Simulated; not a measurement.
Nudged elastic band run: C3H2O

The input (input.yaml):

```yaml
crystal:
  periodic: [false, false, false]
  atoms:
    - { symbol: C, position_ang: [0.271158, 0.663436, 0.276113] }
    - { symbol: C, position_ang: [0.766257, 0.156568, -0.87682] }
    - { symbol: O, position_ang: [-0.30223, -0.790098, -0.338566] }
    - { symbol: C, position_ang: [-0.691774, -0.031455, 0.928292] }
    - { symbol: H, position_ang: [1.748723, -0.267009, -1.093906] }
    - { symbol: H, position_ang: [-1.750035, 0.204558, 1.058687] }
basis:
  gaussian: { orbitals: def2-SVP }
hamiltonian:
  xc: r2scan
neb:
  order_check: false
  images: 7
  f_tol: 0.03
  max_iterations: 58
  final_atoms:
    - { symbol: C, position_ang: [0.83854049, 0.07850852, -0.07120198] }
    - { symbol: C, position_ang: [0.05126257, -0.33960857, -1.16775859] }
    - { symbol: O, position_ang: [-0.93116482, -1.05479747, -0.35965942] }
    - { symbol: C, position_ang: [-0.41960985, -0.13051588, 0.49369271] }
    - { symbol: H, position_ang: [1.61747091, 0.82959372, 0.04656104] }
    - { symbol: H, position_ang: [-1.1144003, 0.55281968, 1.01216623] }
  initial_path:
    images:
      - { positions_ang: [[0.271158, 0.663436, 0.276113], [0.766257, 0.156568, -0.87682], [-0.30223, -0.790098, -0.338566], [-0.691774, -0.031455, 0.928292], [1.748723, -0.267009, -1.093906], [-1.750035, 0.204558, 1.058687]] }
      - { positions_ang: [[0.3081769, 0.56812029, 0.21799022], [0.73796057, 0.01357454, -0.8778458], [-0.38146781, -0.80627298, -0.37265423], [-0.67590473, -0.00531457, 0.82702154], [1.72043297, -0.07980705, -0.95902297], [-1.66709889, 0.24569977, 1.11831124]] }
      - { positions_ang: [[0.34519579, 0.47280458, 0.15986745], [0.70966414, -0.12941891, -0.8788716], [-0.46070562, -0.82244797, -0.40674247], [-0.66003546, 0.02082587, 0.72575108], [1.69214294, 0.1073949, -0.82413994], [-1.58416279, 0.28684153, 1.17793548]] }
      - { positions_ang: [[0.38221469, 0.37748888, 0.10174467], [0.68136771, -0.27241237, -0.87989739], [-0.53994344, -0.83862295, -0.4408307], [-0.64416619, 0.0469663, 0.62448062], [1.6638529, 0.29459685, -0.68925691], [-1.50122668, 0.3279833, 1.23755972]] }
      - { positions_ang: [[0.41923359, 0.28217317, 0.0436219], [0.65307129, -0.41540583, -0.88092319], [-0.61918125, -0.85479793, -0.47491894], [-0.62829692, 0.07310673, 0.52321016], [1.63556287, 0.48179879, -0.55437388], [-1.41829057, 0.36912507, 1.29718395]] }
      - { positions_ang: [[0.52406031, 0.23125701, 0.01491593], [0.50261911, -0.39645651, -0.95263204], [-0.69717714, -0.90479782, -0.44610406], [-0.57612515, 0.02220108, 0.51583079], [1.63103988, 0.56874753, -0.40414015], [-1.342318, 0.41504872, 1.22592952]] }
      - { positions_ang: [[0.62888704, 0.18034084, -0.01379004], [0.35216693, -0.3775072, -1.02434089], [-0.77517304, -0.9547977, -0.41728918], [-0.52395338, -0.02870457, 0.50845143], [1.62651689, 0.65569626, -0.25390642], [-1.26634544, 0.46097237, 1.15467509]] }
      - { positions_ang: [[0.73371377, 0.12942468, -0.04249601], [0.20171475, -0.35855789, -1.09604974], [-0.85316893, -1.00479759, -0.3884743], [-0.47178162, -0.07961023, 0.50107207], [1.6219939, 0.74264499, -0.10367269], [-1.19037287, 0.50689603, 1.08342066]] }
      - { positions_ang: [[0.83854049, 0.07850852, -0.07120198], [0.05126257, -0.33960857, -1.16775859], [-0.93116482, -1.05479747, -0.35965942], [-0.41960985, -0.13051588, 0.49369271], [1.61747091, 0.82959372, 0.04656104], [-1.1144003, 0.55281968, 1.01216623]] }
```

Launched with:

```bash
$ dft run input.yaml --threads 1 --pin off --max-ram 2048MiB --backend cpu --events-out ev --progress --plain --runs-dir out
```

Output, in part (warnings, iteration lines):

```
NEB end point (image 0): max|allowed force component| = 1.265e-2 eV/Å (the criterion of neb.relax_end_points is 1.000e-2)
NEB end point (image 8): max|allowed force component| = 7.565e-3 eV/Å (the criterion of neb.relax_end_points is 1.000e-2)
NEB iter   1: max|band force component| = 2.046e1 eV/Å  barrier→ = 8.2055 eV  barrier← = 10.9184 eV  Δτ_max = 0.1876 Å  (417 SCF iters)
NEB iter   2: max|band force component| = 8.732e0 eV/Å  barrier→ = 3.8678 eV  barrier← = 6.5808 eV  Δτ_max = 0.1981 Å  (307 SCF iters)
NEB iter   3: max|band force component| = 4.579e0 eV/Å  barrier→ = 2.4324 eV  barrier← = 5.1453 eV  Δτ_max = 0.2000 Å  (275 SCF iters)
NEB iter   4: max|band force component| = 2.565e0 eV/Å  barrier→ = 2.1423 eV  barrier← = 4.8553 eV  Δτ_max = 0.1840 Å  (256 SCF iters)
NEB iter   5: max|band force component| = 2.534e0 eV/Å  barrier→ = 1.7400 eV  barrier← = 4.4529 eV  Δτ_max = 0.0938 Å  (250 SCF iters)
NEB iter   6: max|band force component| = 2.619e0 eV/Å  barrier→ = 1.1384 eV  barrier← = 3.8513 eV  Δτ_max = 0.0479 Å  (253 SCF iters)
NEB iter   7: max|band force component| = 2.483e0 eV/Å  barrier→ = 1.0656 eV  barrier← = 3.7785 eV  Δτ_max = 0.0488 Å  (238 SCF iters)
NEB iter   8: max|band force component| = 2.886e0 eV/Å  barrier→ = 0.9833 eV  barrier← = 3.6962 eV  Δτ_max = 0.0981 Å  (230 SCF iters)
NEB iter   9: max|band force component| = 2.107e0 eV/Å  barrier→ = 0.9166 eV  barrier← = 3.6296 eV  Δτ_max = 0.1963 Å  (256 SCF iters)
NEB iter  10: max|band force component| = 5.231e0 eV/Å  barrier→ = 0.6141 eV  barrier← = 3.3270 eV  Δτ_max = 0.0975 Å  (250 SCF iters)
NEB iter  11: max|band force component| = 2.915e0 eV/Å  barrier→ = 0.3014 eV  barrier← = 3.0143 eV  Δτ_max = 0.2000 Å  (265 SCF iters)
NEB iter  12: max|band force component| = 3.502e0 eV/Å  barrier→ = 0.0751 eV  barrier← = 2.7880 eV  Δτ_max = 0.0989 Å  (274 SCF iters)
NEB iter  13: max|band force component| = 2.752e0 eV/Å  barrier→ = 0.0507 eV  barrier← = 2.7636 eV  Δτ_max = 0.2000 Å  (253 SCF iters)
NEB iter  14: max|band force component| = 2.182e0 eV/Å  barrier→ = 0.2523 eV  barrier← = 2.9652 eV  Δτ_max = 0.1988 Å  (244 SCF iters)
NEB iter  15: max|band force component| = 2.154e0 eV/Å  barrier→ = 0.6271 eV  barrier← = 3.3400 eV  Δτ_max = 0.1847 Å  (264 SCF iters)
NEB iter  16: max|band force component| = 2.428e0 eV/Å  barrier→ = 0.8212 eV  barrier← = 3.5342 eV  Δτ_max = 0.0957 Å  (249 SCF iters)
NEB iter  17: max|band force component| = 2.685e0 eV/Å  barrier→ = 0.6774 eV  barrier← = 3.3904 eV  Δτ_max = 0.0964 Å  (234 SCF iters)
NEB iter  18: max|band force component| = 2.213e0 eV/Å  barrier→ = 0.6116 eV  barrier← = 3.3246 eV  Δτ_max = 0.1966 Å  (240 SCF iters)
NEB iter  19: max|band force component| = 2.444e0 eV/Å  barrier→ = 0.9216 eV  barrier← = 3.6346 eV  Δτ_max = 0.1978 Å  (253 SCF iters)
NEB iter  20: max|band force component| = 3.340e0 eV/Å  barrier→ = 1.1448 eV  barrier← = 3.8577 eV  Δτ_max = 0.0944 Å  (241 SCF iters)
NEB iter  21: max|band force component| = 2.160e0 eV/Å  barrier→ = 1.2044 eV  barrier← = 3.9173 eV  Δτ_max = 0.0957 Å  (237 SCF iters)
NEB iter  22: max|band force component| = 1.384e0 eV/Å  barrier→ = 0.9547 eV  barrier← = 3.6676 eV  Δτ_max = 0.0956 Å  (243 SCF iters)
NEB iter  23: max|band force component| = 2.523e0 eV/Å  barrier→ = 0.4197 eV  barrier← = 3.1326 eV  Δτ_max = 0.0490 Å  (239 SCF iters)
NEB iter  24: max|band force component| = 4.082e0 eV/Å  barrier→ = 0.0290 eV  barrier← = 2.7420 eV  Δτ_max = 0.0990 Å  (226 SCF iters)
NEB iter  25: max|band force component| = 4.837e0 eV/Å  barrier→ = 0.0000 eV  barrier← = 2.7129 eV  Δτ_max = 0.1885 Å  (223 SCF iters)
NEB iter  26: max|band force component| = 2.860e0 eV/Å  barrier→ = 0.0000 eV  barrier← = 2.7129 eV  Δτ_max = 0.1966 Å  (232 SCF iters)
NEB iter  27: max|band force component| = 4.147e0 eV/Å  barrier→ = 0.0000 eV  barrier← = 2.7129 eV  Δτ_max = 0.0965 Å  (246 SCF iters)
NEB iter  28: max|band force component| = 2.403e0 eV/Å  barrier→ = 0.0000 eV  barrier← = 2.7129 eV  Δτ_max = 0.0985 Å  (234 SCF iters)
NEB iter  29: max|band force component| = 2.741e0 eV/Å  barrier→ = 0.0000 eV  barrier← = 2.7129 eV  Δτ_max = 0.0486 Å  (238 SCF iters)
NEB iter  30: max|band force component| = 2.617e0 eV/Å  barrier→ = 0.0000 eV  barrier← = 2.7129 eV  Δτ_max = 0.0965 Å  (220 SCF iters)
NEB iter  31: max|band force component| = 4.311e0 eV/Å  barrier→ = 0.0000 eV  barrier← = 2.7129 eV  Δτ_max = 0.0486 Å  (234 SCF iters)
NEB iter  32: max|band force component| = 2.174e0 eV/Å  barrier→ = 0.0000 eV  barrier← = 2.7129 eV  Δτ_max = 0.0970 Å  (223 SCF iters)
NEB iter  33: max|band force component| = 2.051e0 eV/Å  barrier→ = 0.0000 eV  barrier← = 2.7129 eV  Δτ_max = 0.0940 Å  (230 SCF iters)
NEB iter  34: max|band force component| = 3.345e0 eV/Å  barrier→ = 0.0000 eV  barrier← = 2.7129 eV  Δτ_max = 0.0485 Å  (224 SCF iters)
NEB iter  35: max|band force component| = 2.799e0 eV/Å  barrier→ = 0.0000 eV  barrier← = 2.7129 eV  Δτ_max = 0.0480 Å  (224 SCF iters)
NEB iter  36: max|band force component| = 2.417e0 eV/Å  barrier→ = 0.0000 eV  barrier← = 2.7129 eV  Δτ_max = 0.0954 Å  (225 SCF iters)
NEB iter  37: max|band force component| = 2.568e0 eV/Å  barrier→ = 0.0000 eV  barrier← = 2.7129 eV  Δτ_max = 0.1889 Å  (222 SCF iters)
NEB iter  38: max|band force component| = 4.030e0 eV/Å  barrier→ = 0.0000 eV  barrier← = 2.7129 eV  Δτ_max = 0.0958 Å  (233 SCF iters)
NEB iter  39: max|band force component| = 2.490e0 eV/Å  barrier→ = 0.0000 eV  barrier← = 2.7129 eV  Δτ_max = 0.0958 Å  (234 SCF iters)
NEB iter  40: max|band force component| = 1.116e0 eV/Å  barrier→ = 0.0000 eV  barrier← = 2.7129 eV  Δτ_max = 0.0973 Å  (233 SCF iters)
NEB iter  41: max|band force component| = 1.754e0 eV/Å  barrier→ = 0.0000 eV  barrier← = 2.7129 eV  Δτ_max = 0.0485 Å  (225 SCF iters)
NEB iter  42: max|band force component| = 5.775e-1 eV/Å  barrier→ = 0.0000 eV  barrier← = 2.7129 eV  Δτ_max = 0.0657 Å  (221 SCF iters)
NEB iter  43: max|band force component| = 1.777e0 eV/Å  barrier→ = 0.0000 eV  barrier← = 2.7129 eV  Δτ_max = 0.0324 Å  (224 SCF iters)
NEB iter  44: max|band force component| = 3.928e-1 eV/Å  barrier→ = -0.0399 eV  barrier← = 2.6730 eV  CI = image 1  Δτ_max = 0.0661 Å  (226 SCF iters)
NEB iter  45: max|band force component| = 7.833e-1 eV/Å  barrier→ = -0.0439 eV  barrier← = 2.6691 eV  CI = image 1  Δτ_max = 0.0328 Å  (217 SCF iters)
NEB iter  46: max|band force component| = 9.542e-1 eV/Å  barrier→ = -0.0615 eV  barrier← = 2.6514 eV  CI = image 1  Δτ_max = 0.0164 Å  (222 SCF iters)
NEB iter  47: max|band force component| = 4.791e-1 eV/Å  barrier→ = -0.0691 eV  barrier← = 2.6438 eV  CI = image 1  Δτ_max = 0.0332 Å  (226 SCF iters)
NEB iter  48: max|band force component| = 3.363e0 eV/Å  barrier→ = -0.0804 eV  barrier← = 2.6325 eV  CI = image 1  Δτ_max = 0.0164 Å  (218 SCF iters)
NEB iter  49: max|band force component| = 7.846e-1 eV/Å  barrier→ = -0.0838 eV  barrier← = 2.6292 eV  CI = image 1  Δτ_max = 0.0332 Å  (214 SCF iters)
NEB iter  50: max|band force component| = 3.893e-1 eV/Å  barrier→ = -0.0867 eV  barrier← = 2.6262 eV  CI = image 1  Δτ_max = 0.0322 Å  (225 SCF iters)
NEB iter  51: max|band force component| = 5.054e-1 eV/Å  barrier→ = -0.0879 eV  barrier← = 2.6250 eV  CI = image 1  Δτ_max = 0.0162 Å  (225 SCF iters)
NEB iter  52: max|band force component| = 3.379e-1 eV/Å  barrier→ = -0.0851 eV  barrier← = 2.6279 eV  CI = image 1  Δτ_max = 0.0162 Å  (223 SCF iters)
NEB iter  53: max|band force component| = 4.165e-1 eV/Å  barrier→ = -0.0889 eV  barrier← = 2.6240 eV  CI = image 1  Δτ_max = 0.0081 Å  (226 SCF iters)
NEB iter  54: max|band force component| = 1.036e-1 eV/Å  barrier→ = -0.0893 eV  barrier← = 2.6236 eV  CI = image 1  Δτ_max = 0.0164 Å  (228 SCF iters)
NEB iter  55: max|band force component| = 9.921e-1 eV/Å  barrier→ = -0.0870 eV  barrier← = 2.6260 eV  CI = image 1  Δτ_max = 0.0081 Å  (230 SCF iters)
NEB iter  56: max|band force component| = 1.623e-1 eV/Å  barrier→ = -0.0855 eV  barrier← = 2.6274 eV  CI = image 1  Δτ_max = 0.0164 Å  (221 SCF iters)
NEB iter  57: max|band force component| = 1.235e-1 eV/Å  barrier→ = -0.0821 eV  barrier← = 2.6309 eV  CI = image 1  Δτ_max = 0.0164 Å  (217 SCF iters)
NEB iter  58: max|band force component| = 3.231e-1 eV/Å  barrier→ = -0.0781 eV  barrier← = 2.6348 eV  CI = image 1  Δτ_max = 0.0081 Å  (228 SCF iters)
Error: NEB band did not converge after 58 iterations: max|band force component| = 3.23e-1 eV/Å (threshold 3.0e-2); raise `neb.max_iterations` in a new run, which can start from the last band evaluated (`neb.initial_path`, with `crystal.atoms` and `neb.final_atoms` set to its first and last images), …
```

The run ended unconverged. The band didn't meet its force threshold, so its energies are provisional: the largest band force was still 0.32 eV/Å, and over the last iterations the top stayed at 0.00 eV. Inner images lie below an end point, which means an intermediate or an end that isn't the lowest structure nearby. The orbitals stay closed-shell, which can raise the energy where a bond breaks towards radicals; this wasn't checked here.

Final band (atoms are numbered from 1 in the order of the input):

```csv
image,path coordinate (Å),energy (kcal/mol),C2–H5 (Å),C1–H5 (Å),C2–C4 (Å)
0,0.00,0.0,1.09,2.22,2.33
1,0.72,-1.8,1.10,2.21,2.22
2,1.74,-47.9,1.10,2.30,1.60
3,2.76,-85.8,1.07,2.29,2.18
4,3.79,-113.6,1.07,2.28,2.58
5,4.81,-113.3,1.05,2.20,2.64
6,5.83,-73.8,1.23,1.40,2.69
7,6.84,-70.4,2.14,1.10,2.29
8,7.86,-62.6,2.30,1.09,1.74
```

Run time: 14 min on 1 thread of Intel(R) Xeon(R) Platinum 8259CL CPU @ 2.50GHz (Skylake/Cascade Lake), on a shared host, peak memory 0.15 GiB.
